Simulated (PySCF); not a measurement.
Compound: C4H9NO.
Structure used (PBE0-D3(BJ)/def2-TZVP), in Å, numbered top down from 1:
```
atom  x, y, z in Å
C1    -0.964   -1.297    0.437
C2    -0.106   -0.161   -0.103
C3    -0.965    0.999   -0.592
C4     0.817    0.337    0.998
N5     2.144    0.259    0.731
O6     0.392    0.782    2.044
H7    -1.531   -0.952    1.303
H8    -1.666   -1.641   -0.326
H9    -0.355   -2.149    0.748
H10    0.497   -0.534   -0.940
H11   -1.649    0.663   -1.375
H12   -0.354    1.809   -0.997
H13   -1.552    1.399    0.236
H14    2.796    0.579    1.427
H15    2.490   -0.114   -0.132
```

The closed-shell ground state was solved at several levels (PySCF, density fitting, gas phase, non-relativistic). Geometry: PBE0-D3(BJ)/def2-TZVP, one conformer, isolated molecule.

```csv
level,basis functions,HOMO (eV),LUMO (eV),gap (eV),dipole (D)
wB97X-D/pcSseg-2,342,-9.17,1.96,11.13,3.76
B97-2/pcSseg-2,342,-6.96,0.29,7.25,3.70
KT3/pcSseg-2,342,-5.83,-0.65,5.18,3.54
```

Question: Estimate the row for PBE0/pcSseg-2, a basis of 342 functions; the other rows only guide the guess.

Answer: HOMO -7.26 eV, LUMO 0.26 eV, gap 7.52 eV, dipole 3.72 D.

Question: Over all these levels, which gives the widest orbital gap and which the narrowest?

Answer: wB97X-D/pcSseg-2 (range-separated hybrid) has the widest, 11.13 eV, and KT3/pcSseg-2 (GGA) the narrowest, 5.18 eV. From the narrowest to the widest the HOMO moves by -3.34 eV and the LUMO by +2.61 eV.

Question: In the pcSseg-2 basis, how does the gap go with the fixed share of exact exchange?

Answer: KT3 (0 %) 5.18 eV; B97-2 (21 %) 7.25 eV; PBE0 (25 %) 7.52 eV. Each rise in the share widens the gap here.

Question: How far do the dipole and the HOMO energy spread over the levels?

Answer: The dipole runs from 3.54 to 3.76 D (mean 3.68 D) and the HOMO from -9.17 to -5.83 eV.

Wall-clock times with 15 atoms in the input: B97-2/pcSseg-2 NMR shielding, 49 s; PBE0/pcSseg-2 NMR shielding, 54 s; wB97X-D/pcSseg-2 NMR shielding, 66 s; KT3/pcSseg-2 NMR shielding, 80 s. They ran on one thread of Arm Neoverse V1. This isn't a like-for-like benchmark. The hosts were shared with other jobs.
